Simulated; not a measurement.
Input file:

```yaml
crystal:
  periodic: [false, false, false]
  atoms:
    - {symbol: B, position_ang: [0.000000, 0.000000, 1.551119]}
    - {symbol: Al, position_ang: [0.000000, 0.000000, -0.528209]}
    - {symbol: H, position_ang: [0.000000, -1.411327, -1.248716]}
    - {symbol: H, position_ang: [0.000000, 1.411327, -1.248716]}
basis:
  gaussian: {orbitals: STO-3G}
magnetization: {spin_polarized: false, initial_magnetization: 2}
correlation: {active_space: {window: {electrons: 8, orbitals: 10}, states: [{multiplicity: 3, weights: [1, 1]}, {multiplicity: 5, weights: [1, 1, 1]}], fixed_orbitals: true}}
```

```sh
$ dft run in.yaml --threads 1 --pin off --events-out ev --progress --plain --max-ram 2393MiB
```

Output:

```
264 factors; integrals over basis functions are off by at most 2.4e-8 eV
mean field evaluation 1: about -7191.2871 eV, gradient 1.1e1 eV
mean field evaluation 2: about -7191.2874 eV, gradient 1.1e1 eV
mean field evaluation 4: about -7193.2240 eV, gradient 1.9e0 eV
mean field evaluation 8: about -7193.3240 eV, gradient 1.4e-2 eV
mean field evaluation 16: about -7192.9850 eV, gradient 3.0e-3 eV
mean field evaluation 32: about -7192.9850 eV, gradient 3.0e-3 eV
mean field -7193.32402158 eV, -264.3497819830 hartree, gradient 3.0e-6 eV, S^2 2.000000; 6 other end points of the search recorded, 0 dependent functions left out
reference -7193.32402158 eV, -264.3497819830 hartree; 11, 9 occupied and 5, 7 virtual orbitals, 264 factors
state -7195.17867213 eV, -264.4179391334 hartree
state -7194.70201459 eV, -264.4004222922 hartree
state -7190.97826358 eV, -264.2635769665 hartree
state -7187.98842196 eV, -264.1537023135 hartree
state -7186.41757865 eV, -264.0959748865 hartree
Total energy: -7191.05299018 eV, -264.2663231184 hartree
```

Natural occupations, averaged over the states: 1.9547 1.7631 1.5634 0.9872 0.7665 0.6062 0.2475 0.0665 0.0246 0.0204.

Ran on 1 thread of Arm Neoverse V1, shared host: 1.6 s wall, 0.08 GiB peak host memory.
